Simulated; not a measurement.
Reactions of trifluoromethane (`FC(F)F`).

Isolated molecules relaxed with PBE0-D4/def2-TZVP; ΔE leaves out vibrations. CCSD(T)/CBS adds triple-zeta CCSD(T) − MP2 to the extrapolated MP2 energy (def2 sets, frozen cores). This one scheme is used for every species. Open shells (•) are unrestricted, without spin–orbit coupling. Each species was taken in one conformer, which may not be the lowest.

| reaction | CCSD(T)/CBS(def2) (kJ/mol) |
| --- | --- |
| trifluoromethane + `OCF` → `FCOC(F)F` + H–F | ? |
| trifluoromethane + `C#CC` → `CC#CC(F)F` + H–F | 2 |
| trifluoromethane + `[CH3]`• → `F[C](F)F`• + CH₄ | 7 |
| trifluoromethane + acetaldehyde → `CC(=O)C(F)F` + H–F | -10 |

Task: Fill in the missing values. (Best estimate.)

Result: the program gave: trifluoromethane + `OCF` → `FCOC(F)F` + H–F: -1.5 kJ/mol.

Largest T1 diagnostic: 0.014, for `F[C](F)F`•.

Wall-clock times of runs on species here: PBE0-D4/def2-TZVP vibrational analysis (11 runs), 1.2 s to 2.6 min each. They ran on 2 to 4 threads of various AMD EPYC and Arm Neoverse processors (where recorded). Some shared hosts; development build.
